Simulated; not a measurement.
Program: an electronic-structure code.

Input:

```yaml
crystal:
  periodic: [false, false, false]
  atoms:
    - { symbol: B, position_ang: [0.020624, 0.0, -0.007789] }
    - { symbol: H, position_ang: [0.020777, 0.0, 1.180069] }
    - { symbol: Cl, position_ang: [1.539142, 0.0, -0.896567] }
    - { symbol: F, position_ang: [-1.112844, 0.0, -0.675713] }
magnetization:
  spin_polarized: true
  initial_magnetization: 1
basis:
  gaussian: { orbitals: "6-31G*" }
hamiltonian:
  xc: b3lyp
md:
  timestep: 0.5
  n_steps: 25
  ensemble: nvt_langevin
  temperature: 500.0
  initial_velocities: maxwell_boltzmann
  seed: 700316
  friction: 0.001
```

Command:

```bash
$ dft run input.yaml --threads 1 --pin off --max-ram 2048MiB --backend cpu --events-out ev --progress --plain --runs-dir out
```

What happens when this is run?

The program refused the input.

```
Error: a molecule whose nuclei and cores have a total charge of 32 cannot have a net charge of 0 together with 1 unpaired electrons
```

Time and hardware: the B3LYP/6-31G* dynamics run behind this (4 atoms in its input) lasted 0.02 s of wall time on one thread of Arm Neoverse V2. The host was shared with other jobs. The program was a development build.
